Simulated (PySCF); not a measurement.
PySCF input:

```python
from pyscf import gto, scf, dft

mol = gto.M(
    atom='''
    O     0.10099332    1.41619481   -0.12530546
    C     0.01300559    0.17658011    0.33465754
    H     0.00807600    0.08873082    1.47459969
    C    -1.30474202   -0.54356908   -0.09708198
    C     1.21402198   -0.72345292   -0.10005249
    H    -1.34154249   -0.59203777   -1.19230692
    H     1.24099077   -0.77647585   -1.19535263
    H    -2.15658108    0.05414601    0.23939424
    H     2.14294415   -0.25291535    0.23432359
    H    -1.40344546   -1.56235804    0.30983993
    H     1.16789825   -1.74599699    0.30680741
    ''',
    basis='def2-tzvpd',
    charge=-1,
    spin=0,
    verbose=4,
)

mf = dft.RKS(mol, xc='m062x').density_fit(auxbasis='def2-universal-jkfit')
mf.grids.level = 4
mf.conv_tol = 1e-9
mf.max_cycle = 100
mf.max_memory = 1500
mf.kernel()
if not mf.converged:
    mf = mf.newton()
    mf.kernel(mf.make_rdm1())
mf.analyze()
```

Question: Predict the final energy.

Answer: -193.72778 Eh (M06-2X/def2-TZVPD).
